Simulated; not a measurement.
Program: an electronic-structure code.

Input file:

```yaml
crystal:
  periodic: [false, false, false]
  atoms:
    - { symbol: B, position_ang: [0.0, 0.0, 0.007566] }
    - { symbol: Cl, position_ang: [0.0, 0.0, 1.759204] }
    - { symbol: H, position_ang: [1.043921, 0.0, -0.548385] }
    - { symbol: H, position_ang: [-1.043921, 0.0, -0.548385] }
basis:
  gaussian: { orbitals: def2-mTZVP }
hamiltonian:
  xc: b3lyp
  dispersion: d4
md:
  timestep: 0.5
  n_steps: 25
  ensemble: nvt_langevin
  temperature: 500.0
  initial_velocities: maxwell_boltzmann
  seed: 497691
  friction: 0.001
  temperature_schedule: [{ n_steps: 500, end_temperature: 100.0 }]
```

Run as:

```bash
$ dft run input.yaml --threads 1 --pin off --max-ram 2048MiB --backend cpu --events-out ev --progress --plain --runs-dir out
```

Question: What does the program answer?

Answer: The program refused the input.

```
Error: invalid value for `md.temperature_schedule`: takes 500 steps (the sum of its n_steps), more than the run's md.n_steps: 25 — raise that, or shorten the schedule
```

The B3LYP-D4/def2-mTZVP dynamics run behind this (4 atoms in its input) lasted 0.03 s of wall time on one thread of Arm Neoverse N1. The host was shared with other jobs. The program was a development build.
